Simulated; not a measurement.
# C₂HSi (doublet): wave-function methods side by side at a displaced geometry (v1), cc-pVDZ

One table from this session's results is given with a row withheld; the runs are named, their logs left out.

The runs use an electronic-structure code, Gaussian basis; cc-pVDZ, core rule «outside noble gas», up to 7 orbitals frozen.

The runs, in order: UHF; CCSD(T) on ROHF; CCSD(T) on UHF; BCCD(T) on ROHF; CISD as a restricted active space (open shells left free, so some higher excitations enter); CCSDT(Q) on ROHF; CCSDT(Q) on UHF; CASSCF and MRCISD+Q, 9 electrons in 9 orbitals; CASSCF and NEVPT2, 9 electrons in 9 orbitals.

17 further runs of the same task are left out: 6 that didn't finish, 11 set aside as unsound or not needed. Runs told in other sessions of the task aren't counted.

## The geometry

The geometry is a PBE0/def2-TZVP stationary point (not a proven minimum) with its atoms shifted at random (size 0.040 Å).

4 atoms, charge 0, spin multiplicity 2.

Atoms are counted from 1 here; the program's logs count them from 0.

Bond lengths: C1–Si2 1.816 Å, Si2–C3 1.689 Å, C3–H4 1.078 Å. Angles: C1–Si2–C3 150.5°, Si2–C3–H4 157.0°.

Geometry (Å):

```xyz
4

C    -0.02162   -0.27797    1.77431
Si   -0.01444    0.21021    0.02554
C     0.07700   -0.19074   -1.61297
H    -0.25746   -0.27222   -2.63423
```

The first run:

Input file in.yaml:

```yaml
crystal:
  periodic: [false, false, false]
  atoms:
    - {symbol: C, position_ang: [-0.021616, -0.277970, 1.774307]}
    - {symbol: Si, position_ang: [-0.014445, 0.210213, 0.025541]}
    - {symbol: C, position_ang: [0.077001, -0.190741, -1.612966]}
    - {symbol: H, position_ang: [-0.257461, -0.272224, -2.634226]}
basis:
  gaussian: {orbitals: cc-pVDZ}
magnetization: {spin_polarized: true, initial_magnetization: 1}
hamiltonian: {xc: hf}
output: {orbitals: {seedname: orbitals}}
```

Launch:

```console
> dft run in.yaml --threads 1 --pin off --events-out ev --progress --plain --max-ram 2393MiB
```

Among the steps run: UHF; CCSD(T) on ROHF; CCSD(T) on UHF; BCCD(T) on ROHF; CISD as a restricted active space (open shells left free, so some higher excitations enter); CCSDT(Q) on ROHF; CCSDT(Q) on UHF; CASSCF and MRCISD+Q, 9 electrons in 9 orbitals; CASSCF and NEVPT2, 9 electrons in 9 orbitals.

One table of the session follows, with a row left open; its other results are not shown here.

| method | from RCCSDT(Q) (kcal/mol) |
| --- | --- |
| ROHF | +250.95 |
| RMP2 | +56.86 |
| UMP2 | +63.62 |
| CISD | +59.18 |
| RCCSD | +24.72 |
| UCCSD | +22.35 |
| RCCSD(T) | +5.99 |
| UCCSD(T) | +9.12 |
| BCCD(T) | +6.32 |
| RCCSDT | +4.55 |
| UCCSDT | +4.33 |
| RCCSDT(Q) | 0 |
| UCCSDT(Q) | +0.38 |
| CASSCF frontier | +162.72 |
| NEVPT2 frontier | ? |
| MRCISD frontier | +19.50 |
| MRCISD+Q frontier | +4.06 |

Estimate the missing values for NEVPT2 frontier.

As computed: from RCCSDT(Q) (kcal/mol): +32.42. In the column «from RCCSDT(Q) (kcal/mol)» it lies between RCCSD (+24.72) and RMP2 (+56.86).

Left out of the table: UHF (another determinant or state than the rows shown).

Caveats from the session: The determinant of HF (⟨S²⟩ 2.44) is far from a pure spin state, so its energy mixes those of several spin states; that is harmless only where they are near-degenerate. The determinant of CCSD(T) (⟨S²⟩ 2.01) is far from a pure spin state, so its energy mixes those of several spin states; high orders of coupled cluster remove much of that, low ones don't. The determinant of CCSDT(Q) (⟨S²⟩ 2.01) is far from a pure spin state, so its energy mixes those of several spin states; high orders of coupled cluster remove much of that, low ones don't. The program flags RCCSD(T), UCCSD(T), BCCD(T) as in doubt, so read those rows with care; the flags are large difference, large orbital response. Warnings: spin contamination; coupled cluster took another determinant than the lowest; large T1 diagnostic. Restricted and unrestricted rows rest on different reference determinants; a gap between their highest levels can come from leftover correlation error, from unlike frozen cores or from another state. Warnings in the runs' records: large orbital response.

Timing: 9 timed runs behind this (inputs of 4 atoms) needed 3.9 s to 7.3 min of wall time each (median 32 s), on one thread of Arm Neoverse V1. Of these: BCCD(T)/cc-pVDZ, 32 s; CCSD(T)/cc-pVDZ (2 runs), 37 to 53 s each; CCSDT(Q)/cc-pVDZ (2 runs), 5.9 to 7.3 min each. This isn't a like-for-like benchmark. The hosts were shared, and the program was a development build.
